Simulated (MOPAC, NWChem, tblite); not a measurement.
# C2H4NP (SMILES N#CCP): methods side by side

The species is C2H4NP (8 atoms), meant as a singlet with charge 0. SMILES: `N#CCP`. Geometry: relaxed at GFN2-xTB. This is one conformer, not always the lowest.

```xyz
8

N     0.9540    0.0197    2.3945
C     0.6211    0.2602    1.3277
C     0.2019    0.5326   -0.0175
P    -1.2026   -0.6279   -0.5011
H     1.0514    0.4110   -0.6951
H    -0.1690    1.5609   -0.0763
H    -1.0562   -0.3868   -1.8692
H    -0.4008   -1.7697   -0.5629
```

Quantity: the dipole moment, in D. The values are calculated.

```tsv
level	kind	program	value (D)
GFN1-xTB	semi-empirical	tblite	4.34
GFN2-xTB	semi-empirical	tblite	4.07
PM6-ORG	semi-empirical	MOPAC	3.32
PM7	semi-empirical	MOPAC	4.32
HF/3-21G	Hartree–Fock	NWChem	4.08
TPSS/6-31G* (spherical functions)	meta-GGA	NWChem	3.93
B3LYP/6-31G* (spherical functions)	global hybrid	NWChem	3.97
B3LYP/6-31G* (Cartesian functions)	global hybrid	NWChem	3.98
PBE0/def2-SVP	global hybrid	NWChem	3.96
PBE0/6-311+G**	global hybrid	NWChem	4.20
```

The values span 3.32 to 4.34 D. Magnitudes only. Sets without polarisation functions give poor dipoles.

Wall times with 8 atoms in the input: NWChem (6 runs), 1.7 to 80 s each. They ran on one thread of various AMD EPYC, Arm Neoverse and Intel Xeon processors. The hosts were shared, so the times are rough.
